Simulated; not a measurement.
Cost and result for the atomization energy of C₃H₈FN, SMILES `CN(C)CF` (13 atoms, 12 bonds).

Cartesian coordinates in Å:
```
C 0.184 0.786 -1.139
N -0.089 -0.308 -0.233
C -1.266 -0.098 0.580
C 1.023 -0.808 0.447
F 1.574 0.102 1.379
H 1.049 0.542 -1.759
H -0.675 0.935 -1.798
H 0.387 1.733 -0.621
H -1.446 -0.979 1.200
H -2.134 0.045 -0.067
H -1.182 0.777 1.240
H 0.747 -1.693 1.026
H 1.828 -1.035 -0.255
```

The species carries charge 0 and has multiplicity 1. The geometry is a stationary point of PBE0-D4/def2-TZVP. It is one conformer, not always the lowest. Program: an electronic-structure code. All runs use 4 threads of an Arm Neoverse V2 on a shared host. Times are those of one run each, without the atoms' runs, and a repeat can differ threefold. Electronic energies, without spin–orbit coupling; frozen cores. CCSD(T)/CBS adds CCSD(T) − MP2 in def2-TZVPP to the MP2 limit, and its time is that of the two runs behind it. T1 = 0.011. HSE06 is the plane-wave form, built on full-range PBE exchange.

CCSD(T)/CBS is a level of theory with its own doubt, some kJ/mol a heavy atom from the limit and from the frozen cores, so smaller differences don't rank the functionals.

```tsv
level	functions	wall time
LDA (SPW92)/def2-TZVPP	267	1.1 s
BLYP-D4/def2-TZVPP	267	1.9 s
PBE-D4/def2-TZVPP (with forces)	267	2.1 s
PBE0-D4/def2-TZVPP	267	2.2 s
BHLYP-D4/def2-TZVPP	267	2.4 s
HSE06-D4/def2-TZVPP	267	2.4 s
r2SCAN-D4/def2-TZVPP (with forces)	267	4 s
CCSD(T)/def2-SVP	110	6 s
B97M-V/def2-TZVPP	267	8 s
ωB97M-V/def2-TZVPP (with forces)	267	9 s
MP2/def2-QZVPP	525	22 s
CCSD(T)/def2-TZVPP	267	3 min
CCSD(T)/CBS(def2)	–	3.4 min
```

Task: What atomization energy does each give, and how far from CCSD(T)/CBS? (Best estimate.)

Result: Computed: 
```
                             level  atomization (kJ/mol)  difference from CCSD(T)/CBS  per bond
            LDA (SPW92)/def2-TZVPP                5671.0                        751.3      62.6
                BLYP-D4/def2-TZVPP                4934.3                         14.6       1.2
   PBE-D4/def2-TZVPP (with forces)                5043.0                        123.3      10.3
                PBE0-D4/def2-TZVPP                4948.2                         28.5       2.4
               BHLYP-D4/def2-TZVPP                4786.0                       -133.7     -11.1
               HSE06-D4/def2-TZVPP                4951.8                         32.1       2.7
r2SCAN-D4/def2-TZVPP (with forces)                4922.8                          3.1       0.3
                  CCSD(T)/def2-SVP                4694.6                       -225.1     -18.8
                 B97M-V/def2-TZVPP                4917.8                         -1.9      -0.2
  ωB97M-V/def2-TZVPP (with forces)                4940.2                         20.5       1.7
                    MP2/def2-QZVPP                4932.2                         12.5       1.0
                CCSD(T)/def2-TZVPP                4799.4                       -120.3     -10.0
                 CCSD(T)/CBS(def2)                4919.7                          0.0       0.0
```

From r2SCAN to r2SCAN0 (25 % exact exchange), in def2-TZVPP and without D4, the atomization energy moves by −70.5 kJ/mol: exact exchange takes away binding that semilocal exchange gives to molecules. At CCSD(T), def2-SVP lies −225.1 kJ/mol from the extrapolated value and def2-TZVPP −120.3 kJ/mol: correlation converges slowly with the basis, and small sets miss more of it in the bonded molecule than in its fragments. Leaving LDA and LC-ωPBE aside and taking each functional with its dispersion term where it has one, the values spread over 257.0 kJ/mol, from BHLYP-D4 to PBE-D4. LDA lies +649.2 kJ/mol from PBE without D4, its usual overbinding.
